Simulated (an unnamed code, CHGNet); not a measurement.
For Si (P6₃/mmc, No. 194, 4 atoms in the cell; start mp-165; another form than the element's usual one), the machine-learned potential CHGNet-r²SCAN (trained on r²SCAN data) gives:

| Quantity | Value |
|---|---|
| lattice constant a | 3.835 Å |
| c axis length | 6.332 Å |

Q: What does HSE06 (unnamed code, PAW) give for the same quantities?

A: 
- lattice constant a: 3.833 Å (stays essentially unchanged)
- lattice parameter c: 6.327 Å (decreases by 0.1 %)

Changes are worked out from the printed values.

Unless a cell is named, each level is at its own relaxed cell (CHGNet-r²SCAN 20.16, HSE06 20.12 Å³/atom).

Caveats: the relaxation could not lower the start's symmetry, so the cell can be a saddle point above a distorted one (CHGNet-r²SCAN, HSE06). The unnamed code's density-functional and Hartree–Fock values are scalar-relativistic unless marked +SOC, with PAW data made under PBE.

A start named mp-… is a Materials Project structure, which need not be a measured phase.
